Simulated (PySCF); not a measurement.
The vertical singlet excitations below were computed for one of the candidates. The calculation used TDDFT CAM-B3LYP/def2-SVPD, vertical, gas phase, core orbitals frozen in the response (PySCF 2.14.0, density-fitted response routines). Geometries: PBE0-D3(BJ)/def2-SVP, one conformer each.

```tsv
state	λ (nm)	f
S1	266.4	0.0008
S2	243.4	0.832
S3	192.5	0.060
S4	182.2	0.014
S5	181.3	0.0003
S6	180.5	0.0007
S7	171.4	0.034
S8	168.7	0.0006
S9	167.1	0.032
S10	166.5	0.014
```

Problem. Which structure fits? All have the formula C5H7N.
A. `[H]/N=C/C=C\C=C`
B. `Cc1ccc[nH]1`
C. `N#CCC1CC1`

Solution. A. Its S1, at 4.65 eV, is the lowest among the candidates; the nearest of the others has S1 at 5.55 eV. S1 is HOMO-1→LUMO (85%), HOMO-1→LUMO+1 (12%). Löwdin shares by element: HOMO carbon 75% or more (atoms not listed hold the other 25%); LUMO carbon 51% or more, nitrogen 17% (atoms not listed hold the other 32%). At the same level the other candidates give, for their lowest levels:
- `N#CCC1CC1`: 162 nm (f 0.000); 155 nm (f 0.007); 155 nm (f 0.001); 150 nm (f 0.005); 147 nm (f 0.001); T1 6.31 eV; HOMO -10.19, LUMO 1.12 eV
- `Cc1ccc[nH]1`: 223 nm (f 0.003); 198 nm (f 0.218); 195 nm (f 0.007); 187 nm (f 0.002); 185 nm (f 0.000); HOMO -7.08, LUMO 1.30 eV

Conformer computed: `[H]/[N:6]=[CH:5]/[CH:4]=[CH:3]\[CH:2]=[CH2:1]`: C1–C2–C3–C4 180°, C3–C4–C5–N6 180°.
Triplets come from the Tamm–Dancoff approximation.

Timing: 3 timed runs behind this (TDDFT CAM-B3LYP/def2-SVPD; inputs of 13 atoms) took 48 s to 1.7 min of wall time each, on one thread of Intel Xeon 6975P-C (where recorded). Some hosts were shared, so the times are rough.
